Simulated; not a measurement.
# What a trial cell of IrRu₃ relaxes into

All numbers below come from DFT PBE, scalar-relativistic, plane waves, PAW. Cutoff 420 eV, Γ-centred k mesh, Gaussian smearing, no spin polarisation in the final step.

IrRu₃ was placed on the A15 structure type (Pm-3n, No. 223), with Ir in place of Si, Ru in place of Cr, at a guessed volume.

```xyz
8
Lattice="4.8185 0.0000 0.0000 0.0000 4.8185 0.0000 0.0000 0.0000 4.8185" Properties=species:S:1:pos:R:3 pbc="T T T"
Ru    0.0000    2.4093    1.2046
Ru    0.0000    2.4093    3.6139
Ru    1.2046    0.0000    2.4093
Ru    3.6139    0.0000    2.4093
Ru    2.4093    3.6139    0.0000
Ru    2.4093    1.2046    0.0000
Ir    0.0000    0.0000    0.0000
Ir    2.4093    2.4093    2.4093
```

Steps on the 4×4×4 mesh (8 atoms). 4 of 5 steps are shown, and the free energy counts from the last. Trial steps that were taken back and renewals of the plane-wave basis can be among the rows.

| step | ΔF (meV/atom) | V (Å³/atom) | P (GPa) |
| --- | --- | --- | --- |
| 1 | 8.0 | 13.98 | 7.65 |
| 2 | 12.1 | 14.76 | -8.31 |
| 3 | 0.2 | 14.35 | -0.42 |
| 5 | 0.0 | 14.33 | -0.04 |

A final relaxation ran on a 8×8×8 mesh. The relaxed crystal, Pm-3n (No. 223):

```cif
data_structure
_symmetry_space_group_name_H-M 'Pm-3n'
_symmetry_Int_Tables_number 223
_cell_length_a 4.8630
_cell_length_b 4.8630
_cell_length_c 4.8630
_cell_angle_alpha 90.000
_cell_angle_beta 90.000
_cell_angle_gamma 90.000
_cell_volume 115.00
loop_
_atom_site_label
_atom_site_type_symbol
_atom_site_symmetry_multiplicity
_atom_site_Wyckoff_symbol
_atom_site_fract_x
_atom_site_fract_y
_atom_site_fract_z
_atom_site_occupancy
Ru1 Ru 6 c 0.00000 0.50000 0.25000 1
Ir1 Ir 2 a 0.00000 0.00000 0.00000 1
```

```json
{"Volume per atom": "14.38 Å³", "Density": "14.31 g/cm³", "Energy over the elements": "0.34 eV/atom", "Gap on the 8×8×8 mesh": "0 eV (a metal)"}
```

Formation energies are uncorrected and refer to the elements' standard structures at the same level.

The final run used a 8×8×8 mesh on its 8-atom cell and 0.10 eV smearing. The k mesh leaves about 4 meV/atom of noise in metals. Spin–orbit coupling is left out.

A structure relaxed within its symmetry needn't be a true minimum.

Cost: 3 runs of about 1.9 core-minutes in all, on Arm Neoverse V2 (shared hosts).